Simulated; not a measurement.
A nudged elastic band was laid between two geometries of C2H6Al (9 atoms, charge 0, multiplicity 2).

These are results of UKS BHLYP-D4/def2-SVP, not measurements.

```json
{
 "movable images": "7",
 "climbing image": "yes",
 "spring": "5.0 eV/Å²",
 "optimiser": "quadratic models (default)",
 "start path": "through a guess of the saddle point",
 "force threshold": "0.05 eV/Å",
 "iteration limit": "60",
 "end points": "relaxed"
}
```

Image 0:

```xyz
9
Properties=species:S:1:pos:R:3
C -0.491 0.615 -0.568
C 0.639 -0.365 -0.258
Al 0.596 -1.168 1.553
H -1.474 0.140 -0.493
H -0.410 1.029 -1.580
H -0.497 1.461 0.126
H 0.653 -1.185 -0.988
H 1.617 0.122 -0.376
H -0.545 -0.695 2.567
```

Image 8:

```xyz
9
Properties=species:S:1:pos:R:3
C -0.512 0.738 -0.812
C 0.352 -0.241 -0.028
Al -0.142 -0.710 1.826
H -1.540 0.377 -0.915
H -0.129 0.911 -1.823
H -0.569 1.713 -0.318
H 0.427 -1.204 -0.557
H 1.390 0.120 0.034
H 0.812 -1.750 2.577
```

Task: Which bonds break or form, and what moves?

Result: No bond is made or broken. The dihedral H7–C2–Al3–H9 goes from -127 to 55°.

Task: What energy profile does the band end with?

Result: The forces met the threshold. The highest image is number 5 of 0 to 8, 0.027 eV above the first end and 0.046 eV above the last; the last end lies 0.018 eV below the first. A vibrational analysis at the climbing image gives one clearly imaginary mode, 124i cm⁻¹: a first-order saddle point.

```json
{"image": "0", "path coordinate (Å)": "0.00", "energy (eV)": "0.000", "dihedral H7–C2–Al3–H9 (°)": "-127"}
{"image": "1", "path coordinate (Å)": "0.37", "energy (eV)": "-0.001", "dihedral H7–C2–Al3–H9 (°)": "-148"}
{"image": "2", "path coordinate (Å)": "0.75", "energy (eV)": "0.000", "dihedral H7–C2–Al3–H9 (°)": "-168"}
{"image": "3", "path coordinate (Å)": "1.12", "energy (eV)": "0.009", "dihedral H7–C2–Al3–H9 (°)": "171"}
{"image": "4", "path coordinate (Å)": "1.50", "energy (eV)": "0.021", "dihedral H7–C2–Al3–H9 (°)": "151"}
{"image": "5", "path coordinate (Å)": "1.87", "energy (eV)": "0.027", "dihedral H7–C2–Al3–H9 (°)": "131"}
{"image": "6", "path coordinate (Å)": "2.32", "energy (eV)": "0.018", "dihedral H7–C2–Al3–H9 (°)": "106"}
{"image": "7", "path coordinate (Å)": "2.77", "energy (eV)": "-0.005", "dihedral H7–C2–Al3–H9 (°)": "81"}
{"image": "8", "path coordinate (Å)": "3.21", "energy (eV)": "-0.018", "dihedral H7–C2–Al3–H9 (°)": "55"}
```

Task: What is the geometry of the highest image?

Result: 
```xyz
9
Properties=species:S:1:pos:R:3
C -0.527 0.657 -0.730
C 0.456 -0.372 -0.166
Al -0.127 -1.251 1.514
H -1.497 0.206 -0.964
H -0.154 1.113 -1.653
H -0.714 1.475 -0.026
H 0.648 -1.147 -0.918
H 1.425 0.103 0.038
H 0.577 -0.831 2.888
```

Task: What are the harmonic wavenumbers there?

Result: 124i, 208, 217, 493, 580, 713, 957, 978, 1042, 1247, 1287, 1449, 1480, 1527, 1539, 1865, 3096, 3103, 3148, 3177, 3183 cm⁻¹.

The band took 8 iterations and roughly 3 core-minutes.

Time of the run: 95 s on 2 threads of Intel(R) Xeon(R) Platinum 8488C (Sapphire Rapids), with other jobs on the host, peak memory 0.2 GiB.
